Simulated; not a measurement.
Consider the interaction energy of a dimer with the counterpoise correction of CH₅N, SMILES CN (unnamed code's Python interface).

`ch5n.py`:
```python
import dft as az

BASIS_SET = "cc-pVDZ"
XC = "r2scan"

FIRST = [
    ("C", (-0.4779, -0.1386, -0.2854)),
    ("N", (0.7967, 0.3901, 0.1683)),
    ("H", (-0.9762, -0.8034, 0.4348)),
    ("H", (-0.3141, -0.693, -1.2086)),
    ("H", (-1.1434, 0.6968, -0.4989)),
    ("H", (1.4421, -0.3686, 0.3632)),
    ("H", (0.6728, 0.9167, 1.0265)),
]
SECOND = [
    ("C", (3.0837, -2.2584, -0.8854)),
    ("N", (1.8069, -2.3886, -0.2048)),
    ("H", (3.7896, -3.0777, -0.6874)),
    ("H", (3.5474, -1.3226, -0.5757)),
    ("H", (2.9015, -2.2138, -1.9583)),
    ("H", (1.9464, -2.4201, 0.8)),
    ("H", (1.3494, -3.2515, -0.4791)),
]

def energy(atoms, ghosts=()):
    molecule = az.Crystal.molecule()
    for symbol, xyz in atoms:
        molecule = molecule.atom(symbol, xyz)
    calc = (
        molecule.calculation()
        .basis(gaussian=BASIS_SET)
        .functional(XC)
    )
    deck = calc.input()
    if ghosts:
        deck = deck.set(az.key.basis.gaussian.ghost_atoms, [{"symbol": s, "position_ang": list(xyz)} for s, xyz in ghosts])
    return az.Session.from_dict(deck).plan().execute().report["free_energy_ev"]

both = energy(FIRST + SECOND)
alone = energy(FIRST) + energy(SECOND)
ghosted = energy(FIRST, SECOND) + energy(SECOND, FIRST)
print(f"dimer {both:.6f} eV")
print(f"interaction, uncorrected   {(both - alone):8.3f} eV")
print(f"interaction, counterpoise  {(both - ghosted):8.3f} eV")
print(f"basis-set superposition    {(alone - ghosted):8.3f} eV")
```

How large is the interaction at this pose, and how much of it is basis-set superposition?

Uncorrected it is -0.108 eV, with the counterpoise correction 0.014 eV; the difference, 0.12 eV, is the superposition error. The sign changes with the correction, so this basis doesn't settle it.

The output:

```console
$ python ch5n.py
dimer -5213.514932 eV
interaction, uncorrected     -0.108 eV
interaction, counterpoise     0.014 eV
basis-set superposition       0.122 eV
```

Notes:
- Total energies depend on the basis set; only differences at equal settings carry meaning.
- The dimer is a generated trial pose of unrelaxed monomers, not a minimum, so the figure is no binding energy, and the basis set is small.
- This level lacks the dispersion part of the attraction (electrostatics and induction are there), which can decide the sign where the interaction is weak.
- Timing: 12 s on 1 thread of Intel(R) Xeon(R) Processor @ 2.30GHz, on a shared host, peak memory 0.25 GiB.
